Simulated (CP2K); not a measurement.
**AM1 run of OF (Oxygen monofluoride)**

Aim: the vertical doublet–quartet gap of OF (Oxygen monofluoride) at AM1, from 2 runs. 

The results are computed with CP2K 2026.2.

2 further runs of the same task are left out: 2 that didn't finish.

### 1 The molecule

The species is OF (2 atoms), meant as a doublet with charge 0. SMILES: `[O]F`. The coordinates come from a PBE0-D4/def2-TZVP relaxation.

Bond lengths: O1–F2 1.330 Å.

### 2 A single-point energy at AM1

molecule.xyz

```xyz
2

O      0.000000     0.000000    -0.015950
F      0.000000     0.000000     1.314400
```

mol.inp

```
&FORCE_EVAL
    METHOD QUICKSTEP
    &DFT
        MULTIPLICITY 2
        LSD T
        # Quickstep
        &QS
            METHOD AM1
            EPS_DEFAULT 1.0E-10
            &SE
                &COULOMB
                    CUTOFF [angstrom] 50
                    RC_RANGE [angstrom] 0
                &END COULOMB
                &EXCHANGE
                    CUTOFF [angstrom] 50
                    RC_RANGE [angstrom] 0
                &END EXCHANGE
            &END SE
        &END QS
        &POISSON
            PERIODIC NONE
            POISSON_SOLVER ANALYTIC
        &END POISSON
        # self-consistent field
        &SCF
            SCF_GUESS ATOMIC
            EPS_SCF 1.0E-06
            MAX_SCF 150
            ADDED_MOS 4
            &DIAGONALIZATION
                ALGORITHM STANDARD
            &END DIAGONALIZATION
            &MIXING
                METHOD DIRECT_P_MIXING
                ALPHA 0.4
            &END MIXING
        &END SCF
        &PRINT
            &MOMENTS
                PERIODIC F
                REFERENCE COM
                MAX_MOMENT 1
            &END MOMENTS
            &MO ON
                ENERGIES T
                OCCUPATION_NUMBERS T
                NDIGITS 6
                &EACH
                    QS_SCF 0
                &END EACH
                ADD_LAST NUMERIC
            &END MO
            &HIRSHFELD OFF
            &END HIRSHFELD
        &END PRINT
    &END DFT
    # atoms, cell and kinds
    &SUBSYS
        # box in angstrom
        &CELL
            ABC 12 12 13.3
            PERIODIC NONE
        &END CELL
        &TOPOLOGY
            COORD_FILE_NAME molecule.xyz
            COORD_FILE_FORMAT XYZ
            &CENTER_COORDINATES
            &END CENTER_COORDINATES
        &END TOPOLOGY
    &END SUBSYS
&END FORCE_EVAL

&GLOBAL
    PROJECT_NAME mol
    RUN_TYPE ENERGY
    PRINT_LEVEL MEDIUM
&END GLOBAL
```

On the command line:

```
$ OMP_NUM_THREADS=1 cp2k.psmp mol.inp > mol.out
```

Output:

```text
CP2K| version string:                                       CP2K version 2026.2
[...]
 GLOBAL| Method name                                                        CP2K
[...]
 GLOBAL| Run type                                                         ENERGY
[...]
 *** WARNING in qs_environment.F:2191 :: More ADDED_MOs requested for beta ***
 *** spin than available.                                                  ***
 *** WARNING in qs_environment.F:2210 :: More added MOs requested than     ***
 *** available. The full set of unoccupied MOs will be used. Use           ***
 *** 'ADDED_MOS -1' to always use all available MOs and to get rid of this ***
[...]
                             - Atoms:                                          2
[...]
                             - Spherical basis functions:                      8
[...]
 Number of electrons:                                                          7
[...]
     1 P_Mix/Diag. 0.40E+00    0.0     0.52993098       -27.7523704725 -2.78E+01
[...]
    15 DIIS/Diag.  0.17E-06    0.0     0.00000061       -29.4264306532 -8.31E-12
  *** SCF run converged in    15 steps ***
  Core-core repulsion energy [eV]:                            387.50469354491162
  Core Hamiltonian energy [eV]:                             -1320.30777433498906
  Two-electron integral energy [eV]:                          264.13836151741225
  Electronic energy [eV]:                                   -1188.23859357628294
  Total energy [eV]:                                         -800.73390003137138
  Atomic reference energy [eV]:                               801.79197334394667
  Heat of formation [kcal/mol]:                                24.39975216748577
[...]
 SE_DIPOLE| Moment [Debye]         -0.00000000      -0.00000000      -0.34539711
 SE_DIPOLE| Derivative [a.u.]       0.00000000       0.00000000       0.00000000
 ENERGY| Total FORCE_EVAL ( QS ) energy [hartree]            -29.426430653156327
[...]
```

It took 0.24 s on 1 thread of Arm Neoverse V2, shared host.

### 3 The quartet

molecule.xyz is that of step 2.

molecule.inp

```
&GLOBAL
 PROJECT_NAME molecule
 RUN_TYPE ENERGY
 PRINT_LEVEL MEDIUM
&END GLOBAL

&FORCE_EVAL
 METHOD Quickstep
 &DFT
  MULTIPLICITY 4
  LSD T
  &QS
   METHOD AM1
   EPS_DEFAULT 1.0E-10
   &SE
    &COULOMB
     CUTOFF [angstrom] 50
     RC_RANGE [angstrom] 0
    &END COULOMB
    &EXCHANGE
     CUTOFF [angstrom] 50
     RC_RANGE [angstrom] 0
    &END EXCHANGE
   &END SE
  &END QS
  &POISSON
   PERIODIC NONE
   POISSON_SOLVER ANALYTIC
  &END POISSON
  &SCF
   SCF_GUESS ATOMIC
   EPS_SCF 1.0E-06
   MAX_SCF 150
   ADDED_MOS 4
   &DIAGONALIZATION
    ALGORITHM STANDARD
   &END DIAGONALIZATION
   &MIXING
    METHOD DIRECT_P_MIXING
    ALPHA 0.4
   &END MIXING
  &END SCF
  &PRINT
   &MOMENTS
    PERIODIC F
    REFERENCE COM
    MAX_MOMENT 1
   &END MOMENTS
   &MO ON
    ENERGIES T
    OCCUPATION_NUMBERS T
    NDIGITS 6
    &EACH
     QS_SCF 0
    &END EACH
    ADD_LAST NUMERIC
   &END MO
   &HIRSHFELD OFF
   &END HIRSHFELD
  &END PRINT
 &END DFT
 &SUBSYS
  &CELL
   ABC 12 12 13.3
   PERIODIC NONE
  &END CELL
  &TOPOLOGY
   COORD_FILE_NAME molecule.xyz
   COORD_FILE_FORMAT XYZ
   &CENTER_COORDINATES
   &END CENTER_COORDINATES
  &END TOPOLOGY
 &END SUBSYS
&END FORCE_EVAL
```

On the command line:

```
$ OMP_NUM_THREADS=1 cp2k.psmp -i molecule.inp > molecule.out 2>&1
```

Output:

```text
CP2K| version string:                                       CP2K version 2026.2
[...]
 GLOBAL| Method name                                                        CP2K
[...]
 GLOBAL| Run type                                                         ENERGY
[...]
 *** WARNING in qs_environment.F:2191 :: More ADDED_MOs requested for beta ***
 *** spin than available.                                                  ***
 *** WARNING in qs_environment.F:2210 :: More added MOs requested than     ***
 *** available. The full set of unoccupied MOs will be used. Use           ***
 *** 'ADDED_MOS -1' to always use all available MOs and to get rid of this ***
[...]
                             - Atoms:                                          2
[...]
                             - Spherical basis functions:                      8
[...]
 Number of electrons:                                                          8
[...]
     1 P_Mix/Diag. 0.40E+00    0.0     0.52993098       -27.7523704725 -2.78E+01
[...]
    13 DIIS/Diag.  0.78E-07    0.0     0.00000009       -29.3142447532 -3.34E-12
  *** SCF run converged in    13 steps ***
  Core-core repulsion energy [eV]:                            387.50469354491162
  Core Hamiltonian energy [eV]:                             -1317.75812817287192
  Two-electron integral energy [eV]:                          265.14453636601547
  Electronic energy [eV]:                                   -1185.18585998986396
  Total energy [eV]:                                         -797.68116644495251
  Atomic reference energy [eV]:                               801.79197334394667
  Heat of formation [kcal/mol]:                                94.79746663274076
[...]
 SE_DIPOLE| Moment [Debye]          0.00000000      -0.00000000       0.30526822
 SE_DIPOLE| Derivative [a.u.]       0.00000000       0.00000000       0.00000000
 ENERGY| Total FORCE_EVAL ( QS ) energy [hartree]            -29.314244753221534
[...]
```

Run time: 0.22 s. Hardware: 1 thread of Arm Neoverse V2, shared host.

### 4 Summary of results

Level: AM1.

```
                                        quantity          value
                           doublet: total energy   -29.42643 Eh
                          doublet: dipole moment         0.35 D
     doublet: HOMO energy (highest over α and β)      -12.60 eV
      doublet: LUMO energy (lowest over α and β)       -1.35 eV
                      doublet: heat of formation  24.4 kcal/mol
                           quartet: total energy   -29.31424 Eh
                          quartet: dipole moment         0.31 D
     quartet: HOMO energy (highest over α and β)       -9.55 eV
      quartet: LUMO energy (lowest over α and β)       -0.94 eV
                      quartet: heat of formation  94.8 kcal/mol
vertical energy of the quartet above the doublet       3.053 eV
```

**Reading.** At this shape the quartet lies 3.05 eV (70 kcal/mol) above the doublet.
